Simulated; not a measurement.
in.yaml

```yaml
crystal:
  periodic: [false, false, false]
  atoms:
    - {symbol: Al, position_ang: [0.000000, 0.000000, 0.000000]}
    - {symbol: P, position_ang: [0.000000, 0.000000, 3.360000]}
basis:
  gaussian: {orbitals: STO-3G}
total_charge: 1
magnetization: {spin_polarized: true, initial_magnetization: 3}
correlation: {method: ccsd_t, electrons: valence}
scf: {lower_state_search: light}
output: {forces: true}
```

```sh
$ dft run in.yaml --threads 1 --pin off --events-out ev --progress --plain --max-ram 2393MiB
```

Log:

```
181 factors; integrals over basis functions are off by at most 4.4e-5 eV
mean field evaluation 1: about -15666.3526 eV, gradient 7.3e0 eV
mean field evaluation 2: about -15666.3562 eV, gradient 7.3e0 eV
mean field evaluation 4: about -15667.1237 eV, gradient 3.3e-1 eV
mean field evaluation 8: about -15667.1267 eV, gradient 8.8e-7 eV
mean field evaluation 16: about -15659.5811 eV, gradient 2.4e0 eV
mean field evaluation 32: about -15667.1264 eV, gradient 2.9e-1 eV
mean field -15667.12667114 eV, -575.7562856044 hartree, gradient 1.9e-6 eV, S^2 3.752746; 3 other end points of the search recorded, 0 dependent functions left out
determinant -15667.12667114 eV, -575.7562856044 hartree, with singles and doubles -15668.18593086 eV, -575.7952126813 hartree
determinant -15659.68585441 eV, -575.4828406332 hartree, with singles and doubles -15659.27053310 eV, -575.4675778567 hartree
10 core orbitals not correlated: weight in the atoms' cores, before any rotation towards them, 1.000 or more for the frozen orbitals, at most 0.000 for the correlated occupied ones
reference -15667.12667114 eV, -575.7562856044 hartree; 5, 2 occupied and 3, 6 virtual orbitals, 181 factors
second order -0.60830164 eV of doubles, -0.00000000 eV of singles
cycle   1  -1.05877978 eV  change    4.8e-4 eV  update   2.6e-4
cycle   2  -1.05835592 eV  change    4.2e-4 eV  update   1.8e-4
cycle   3  -1.05835091 eV  change    5.0e-6 eV  update   9.1e-5
cycle   4  -1.05850433 eV  change   -1.5e-4 eV  update   4.4e-5
cycle   5  -1.05850735 eV  change   -3.0e-6 eV  update   1.1e-5
cycle   6  -1.05850336 eV  change    4.0e-6 eV  update   5.6e-6
cycle   7  -1.05850268 eV  change    6.7e-7 eV  update   1.7e-6
cycle   8  -1.05850269 eV  change   -3.0e-9 eV  update   7.0e-7
perturbative correction -0.00016095 eV, -0.0000059150 hartree
the calculation of the forces begins
Total energy: -15668.18533478 eV, -575.7951907757 hartree
Atom 0 at     0.000000     0.000000     0.000000 Å, force     0.000000     0.000000     0.450229 eV/Å
Atom 1 at     0.000000     0.000000     3.360000 Å, force    -0.000000     0.000000    -0.450229 eV/Å
Dipole moment:    -0.000000    -0.000000    -1.571024 e Å
```

Forces (eV/Å):
```
Al   0.000  0.000  0.450
P    0.000  0.000 -0.450
```

Ran on 1 thread of Arm Neoverse V2, shared host: 0.27 s wall, 0.15 GiB peak host memory.
